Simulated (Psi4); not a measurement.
**SiH2Cl2 (SiCl2H2) at 3 levels**

Aim: a comparison of 3 runs (B2PLYP/aug-cc-pVDZ, CAM-B3LYP/aug-cc-pVDZ, wB97X/aug-cc-pVDZ) of SiH2Cl2 (SiCl2H2). 

Program for the calculation: Psi4 1.11.

2 further runs of the same task are left out: 2 set aside as unsound or not needed.

**1. The system as given**

The species is SiH2Cl2 (5 atoms), meant as a singlet with charge 0. SMILES: `[H][Si]([H])(Cl)Cl`. The Si1–Cl2 distance was set to 2.612 Å, away from the relaxed value.

Bond lengths: Si1–Cl3 2.010 Å, Si1–H4 1.455 Å, Si1–H5 1.455 Å. Angles: Cl3–Si1–H4 108.7°, Cl3–Si1–H5 108.7°, H4–Si1–H5 112.4°. A long bond or contact: Si1–Cl2 2.612 Å.

**2. A single-point energy at B2PLYP/aug-cc-pVDZ (density fitting for correlation) (run 1)**

File job.json:

```json
{
  "schema_name": "qcschema_input",
  "schema_version": 1,
  "molecule": {
    "schema_name": "qcschema_molecule",
    "schema_version": 2,
    "symbols": ["Si", "Cl", "Cl", "H", "H"],
    "geometry": [-0.22045545, 0.01212259, -1.2904335, -0.20203062, -0.03958976, 3.64560295, 3.3520151, 0.03978818, -2.57835744, -1.48024137, 2.30209271, -2.1425677, -1.46627629, -2.26666035, -2.19051005],
    "molecular_charge": 0,
    "molecular_multiplicity": 1,
    "fix_symmetry": "c1"
  },
  "driver": "energy",
  "model": {
    "method": "b2plyp",
    "basis": "aug-cc-pVDZ"
  },
  "keywords": {
    "reference": "rks",
    "puream": true,
    "e_convergence": 1e-09,
    "d_convergence": 1e-08,
    "scf_type": "pk",
    "dft_radial_points": 99,
    "dft_spherical_points": 590,
    "num_frozen_docc": 15
  }
}
```

Launch:

```bash
$ psi4 --qcschema job.json -n 1 --memory 1600MB
```

stdout:

```text
[...]
  Running in c1 symmetry.
[...]
  Nuclear repulsion =  173.293743342532537
[...]
  Multiplicity = 1
[...]
  Nalpha       = 25
  Nbeta        = 25
[...]
    Number of basis functions: 99
[...]
   @RKS iter   1: -1210.56942001851485   -4.07862e-01   2.38139e-03 DIIS/ADIIS
[...]
   @RKS iter  11: -1210.60575972569382   -2.50111e-12   3.20251e-09 DIIS
[...]
    Orbital Energies [Eh]
    ---------------------
    Doubly Occupied:
       1A   -102.958533     2A   -102.901041     3A    -67.378028
       4A     -9.957301     5A     -9.892827     6A     -7.595472
       7A     -7.590863     8A     -7.590358     9A     -7.531691
      10A     -7.526436    11A     -7.526389    12A     -5.756987
      13A     -4.012325    14A     -4.010766    15A     -4.008585
      16A     -0.991075    17A     -0.880480    18A     -0.655091
      19A     -0.495910    20A     -0.495006    21A     -0.449181
      22A     -0.413085    23A     -0.385083    24A     -0.354387
      25A     -0.354050
[...]
  @RKS Final Energy: -1210.60575972569382
   => Energetics <=
    Nuclear Repulsion Energy =            173.2937433425325366
    One-Electron Energy =               -2017.8085657937374435
    Two-Electron Energy =                 671.1508708881278835
    DFT Exchange-Correlation Energy =     -37.2418081626168060
    Empirical Dispersion Energy =           0.0000000000000000
    VV10 Nonlocal Energy =                  0.0000000000000000
    Total Energy =                      -1210.6057597256938152
[...]
 Multipole Moments:
 ------------------------------------------------------------------------------------
     Multipole            Electronic (a.u.)      Nuclear  (a.u.)        Total (a.u.)
 ------------------------------------------------------------------------------------
 L = 1.  Multiply by 2.5417464519 to convert [e a0] to [Debye]
 Dipole X            :          2.7235316           -3.0254464           -0.3019148
 Dipole Y            :         -0.0039870            0.0174881            0.0135011
 Dipole Z            :          1.2350810           -2.6803764           -1.4452954
 Magnitude           :                                                    1.4765546
[...]
```

The result, in JSON:

```text
{
 "driver": "energy",
 "model": {
  "method": "b2plyp",
  "basis": "aug-cc-pVDZ"
 },
 "success": true,
 "return_result": -1210.7387333525035,
 "properties": {
  "calcinfo_nbasis": 99,
  "calcinfo_nmo": 99,
  "calcinfo_nalpha": 25,
  "calcinfo_nbeta": 25,
  "calcinfo_natom": 5,
  "nuclear_repulsion_energy": 173.29374334253254,
  "return_energy": -1210.7387333525035,
  "scf_one_electron_energy": -2017.8085657937374,
  "scf_two_electron_energy": 671.1508708881279,
  "scf_xc_energy": -37.241808162616806,
  "scf_dipole_moment": [-0.30191480323767816, 0.01350108809850531, -1.4452954033306165],
  "scf_total_energy": -1210.6057597256938,
  "scf_iterations": 11
 }
}
```

Run time: 16 s. Hardware: 1 thread of Intel Xeon 6975P-C (Granite Rapids), shared host; peak memory 0.86 GiB.

**3. Energy and gradient at CAM-B3LYP/aug-cc-pVDZ (run 2)**

File input.dat:

```
memory 1600 mb

molecule m {
  0 1
  Si
  Cl 1 R2
  Cl 1 R3 2 A3
  H 1 R4 3 A4 2 D4
  H 1 R5 4 A5 3 D5

  R2 = 2.6122
  R3 = 2.009624
  A3 = 109.61403
  R4 = 1.454723
  A4 = 108.65696
  D4 = 118.64087
  R5 = 1.454521
  A5 = 112.42036
  D5 = -120.41278
  symmetry c1
  no_reorient
  no_com
}

set globals {
  basis aug-cc-pVDZ
  puream true
  e_convergence 1e-09
  d_convergence 1e-08
  scf_type pk
  dft_radial_points 99
  dft_spherical_points 590
}

gradient("cam-b3lyp")
```

Launch:

```bash
$ psi4 input.dat output.dat -n 1
```

output.dat:

```text
[...]
  Running in c1 symmetry.
[...]
  Nuclear repulsion =  173.293724575009605
[...]
  Multiplicity = 1
[...]
  Nalpha       = 25
  Nbeta        = 25
[...]
    Number of basis functions: 99
[...]
   @RKS iter   1: -1211.13554990078637   -3.96042e-01   2.60501e-03 ADIIS/DIIS
[...]
   @RKS iter  11: -1211.17752152482535   -5.45697e-12   5.01854e-09 DIIS
[...]
    Orbital Energies [Eh]
    ---------------------
    Doubly Occupied:
       1A   -101.653557     2A   -101.596563     3A    -66.339963
       4A     -9.573989     5A     -9.510350     6A     -7.335123
       7A     -7.329099     8A     -7.328290     9A     -7.272914
      10A     -7.265340    11A     -7.265258    12A     -5.476849
      13A     -3.838394    14A     -3.836240    15A     -3.833123
      16A     -0.959461    17A     -0.852597    18A     -0.655358
      19A     -0.500778    20A     -0.499415    21A     -0.456589
      22A     -0.418268    23A     -0.394743    24A     -0.361320
      25A     -0.360836
[...]
  @RKS Final Energy: -1211.17752152482535
   => Energetics <=
    Nuclear Repulsion Energy =            173.2937245750096054
    One-Electron Energy =               -2017.8365247948358956
    Two-Electron Energy =                 693.0324983859896975
    DFT Exchange-Correlation Energy =     -59.6672196909884960
    Empirical Dispersion Energy =           0.0000000000000000
    VV10 Nonlocal Energy =                  0.0000000000000000
    Total Energy =                      -1211.1775215248253517
[...]
 Multipole Moments:
 ------------------------------------------------------------------------------------
     Multipole            Electronic (a.u.)      Nuclear  (a.u.)        Total (a.u.)
 ------------------------------------------------------------------------------------
 L = 1.  Multiply by 2.5417464519 to convert [e a0] to [Debye]
 Dipole X            :          0.0017913           -0.0013539            0.0004374
 Dipole Y            :          2.7295226           -3.0154391           -0.2859165
 Dipole Z            :          1.2767294           -2.6916866           -1.4149572
 Magnitude           :                                                    1.4435554
[...]
  -Total Gradient:
     Atom            X                  Y                   Z
    ------   -----------------  -----------------  -----------------
       1        0.000141672622     0.008323839875    -0.056305109779
       2       -0.000006395998     0.000570426575     0.063455586090
       3       -0.000050182341    -0.017963594461     0.001815805927
       4        0.009773384502     0.004544393616    -0.004502199736
       5       -0.009858471491     0.004535550311    -0.004460454644
[...]
```

Wall time 67 s (1 thread of Intel Xeon 6975P-C (Granite Rapids), shared host); peak memory 0.96 GiB.

**4. Energy and gradient at wB97X/aug-cc-pVDZ (run 3)**

File cl2h2si.py:

```python
import psi4

psi4.set_memory(1600000000)
psi4.set_num_threads(1)
psi4.core.set_output_file('run.log', False)

m = psi4.geometry("""
0 1
Si    -0.116660     0.006415    -0.682868
Cl    -0.106910    -0.020950     1.929170
Cl     1.773810     0.021055    -1.364408
H     -0.783310     1.218215    -1.133798
H     -0.775920    -1.199465    -1.159168
symmetry c1
no_reorient
no_com
""")

psi4.set_options({
    'reference': 'rks',
    'puream': True,
    'e_convergence': 1e-09,
    'd_convergence': 1e-08,
    'scf_type': 'pk',
    'dft_radial_points': 99,
    'dft_spherical_points': 590,
})

e, wfn = psi4.gradient('wb97x/aug-cc-pVDZ', return_wfn=True)
psi4.oeprop(wfn, 'DIPOLE', 'QUADRUPOLE', 'MAYER_INDICES')
print('gradient / Eh bohr^-1')
print(e.np.round(6))
print(f'energy = {wfn.energy():.10f} Eh')
```

Launch:

```bash
$ python cl2h2si.py
```

run.log:

```text
[...]
  Running in c1 symmetry.
[...]
  Nuclear repulsion =  173.293743332235294
[...]
  Multiplicity = 1
[...]
  Nalpha       = 25
  Nbeta        = 25
[...]
    Number of basis functions: 99
[...]
   @RKS iter   1: -1211.09240536125571   -4.58632e-01   2.56161e-03 ADIIS/DIIS
[...]
   @RKS iter  11: -1211.13655012204072   -6.13909e-12   8.76618e-09 DIIS
[...]
    Orbital Energies [Eh]
    ---------------------
    Doubly Occupied:
       1A   -101.552824     2A   -101.492303     3A    -66.269980
       4A     -9.591371     5A     -9.524468     6A     -7.350787
       7A     -7.344189     8A     -7.343370     9A     -7.285091
      10A     -7.277245    11A     -7.277162    12A     -5.506374
      13A     -3.865244    14A     -3.862833    15A     -3.859483
      16A     -1.006251    17A     -0.897073    18A     -0.700932
      19A     -0.542035    20A     -0.541508    21A     -0.498476
      22A     -0.458564    23A     -0.432035    24A     -0.400721
      25A     -0.400217
[...]
  @RKS Final Energy: -1211.13655012204072
   => Energetics <=
    Nuclear Repulsion Energy =            173.2937433322352945
    One-Electron Energy =               -2017.8919403892587070
    Two-Electron Energy =                 692.8255975303363812
    DFT Exchange-Correlation Energy =     -59.3639505953538560
    Empirical Dispersion Energy =           0.0000000000000000
    VV10 Nonlocal Energy =                  0.0000000000000000
    Total Energy =                      -1211.1365501220407168
[...]
  -Total Gradient:
     Atom            X                  Y                   Z
    ------   -----------------  -----------------  -----------------
       1        0.006433056668     0.000494827809    -0.058205746568
       2        0.000607435254    -0.000684427991     0.066078505259
       3       -0.016553580646    -0.000025581807     0.000973817404
       4        0.004990961746    -0.010720472011    -0.004505758946
       5        0.004898370982     0.010935634614    -0.004236994830
[...]
 Multipole Moments:
 ------------------------------------------------------------------------------------
     Multipole            Electronic (a.u.)      Nuclear  (a.u.)        Total (a.u.)
 ------------------------------------------------------------------------------------
 L = 1.  Multiply by 2.5417464519 to convert [e a0] to [Debye]
 Dipole X            :        -47.8145464           47.5168422           -0.2977043
 Dipole Y            :         -0.1948354            0.2085218            0.0136865
 Dipole Z            :          2.7968228           -4.2559731           -1.4591504
 Magnitude           :                                                    1.4892733
 L = 2.  Multiply by 1.3450342976 to convert [e a0^2] to [Debye ang]
 Quadrupole XX       :       -226.0849809          196.7274562          -29.3575247
 Quadrupole XY       :         -2.2909704            2.2817545           -0.0092159
[...]
```

On the terminal:

```text
gradient / Eh bohr^-1
[[ 6.4330e-03  4.9500e-04 -5.8206e-02]
 [ 6.0700e-04 -6.8400e-04  6.6079e-02]
 [-1.6554e-02 -2.6000e-05  9.7400e-04]
 [ 4.9910e-03 -1.0720e-02 -4.5060e-03]
 [ 4.8980e-03  1.0936e-02 -4.2370e-03]]
energy = -1211.1365501220 Eh
```

Wall time 64 s (1 thread of Intel Xeon 6975P-C (Granite Rapids), shared host); peak memory 0.95 GiB.

**5. Overview of the runs**

| run | level | task | fitting correlation | energy (Eh) | HOMO energy (eV) | LUMO energy (eV) | HOMO–LUMO gap (eV) | wall time |
| --- | --- | --- | --- | --- | --- | --- | --- | --- |
| 1 | B2PLYP/aug-cc-pVDZ (density fitting for correlation) | energy | density fitting | -1210.738733 | -9.63 | -1.49 | 8.14 | 16 s |
| 2 | CAM-B3LYP/aug-cc-pVDZ | gradient | – | -1211.177522 | -9.82 | -1.70 | 8.12 | 67 s |
| 3 | wB97X/aug-cc-pVDZ | gradient | – | -1211.136550 | -10.89 | -0.67 | 10.22 | 64 s |

**6. Outcome**

| quantity | value |
| --- | --- |
| run 3: total energy | -1211.13655 Eh |
| run 3: dipole moment | 3.79 D |
| run 3: HOMO energy | -10.89 eV |
| run 3: LUMO energy | -0.67 eV |
| run 3: HOMO–LUMO gap | 10.22 eV |
| run 3: largest force on an atom | 3.398 eV/Å |

**Reading.** The HOMO–LUMO gap runs from 8.12 eV (CAM-B3LYP/aug-cc-pVDZ) to 10.22 eV (wB97X/aug-cc-pVDZ). Totals of different functionals can't be ranked against each other. All runs together took 2.4 min, the longest 67 s.
